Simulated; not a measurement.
Input file:

```yaml
crystal:
  periodic: [false, false, false]
  atoms:
    - {symbol: Zr, position_ang: [0.000000, 0.000000, 0.247400]}
    - {symbol: H, position_ang: [0.000000, 0.000000, -2.463600]}
    - {symbol: H, position_ang: [0.000000, 0.000000, 2.216200]}
basis:
  gaussian: {orbitals: def2-SVPD}
magnetization: {spin_polarized: false, initial_magnetization: 4}
hamiltonian: {xc: {name: r2SCAN}}
correlation: {method: bccd_t, electrons: outside_noble_gas}
symmetry: c1
```

```sh
$ dft run in.yaml --threads 1 --pin off --events-out ev --progress --plain --max-ram 2393MiB
```

One thing in this input was set wrong on purpose, beside settings that are merely unusual. What is the gravest fault, and what does the program do?

Unknown input key. How the run ends: refused.
```
Error: YAML parse error: error: line 12 column 1: unknown field `symmetry`, expected one of crystal, accuracy, basis, kpoints, hamiltonian, magnetization, projection, total_charge, correlation, batch, efield, external_charges, scf, relax, neb, saddle, md, ramp, phonons, dielectric, real_time, elastic, magnetic_configurations, gw, evaluate, workflow, output, checkpoint, execution
  --> <input>:12:1
   |
10 | hamiltonian: {xc: {name: r2SCAN}}
11 | correlation: {method: bccd_t, electrons: outside_noble_gas}
12 | symmetry: c1
   | ^ unknown field `symmetry`, expected one of crystal, accuracy, basis, kpoints, hamiltonian, magnetization, projection, total_charge, correlation, batch, efield, external_charges, scf, relax, neb, saddle, md, ramp, phonons, dielectric, real_time, elastic, magnetic_configurations, gw, evaluate, workflow, output, checkpoint, execution
```

Run time: the BCCD(T)/def2-SVPD run behind this (3 atoms in its input) lasted 0.03 s of wall time on one thread of Intel Xeon 6975P-C. The host was shared, and the program was a development build.
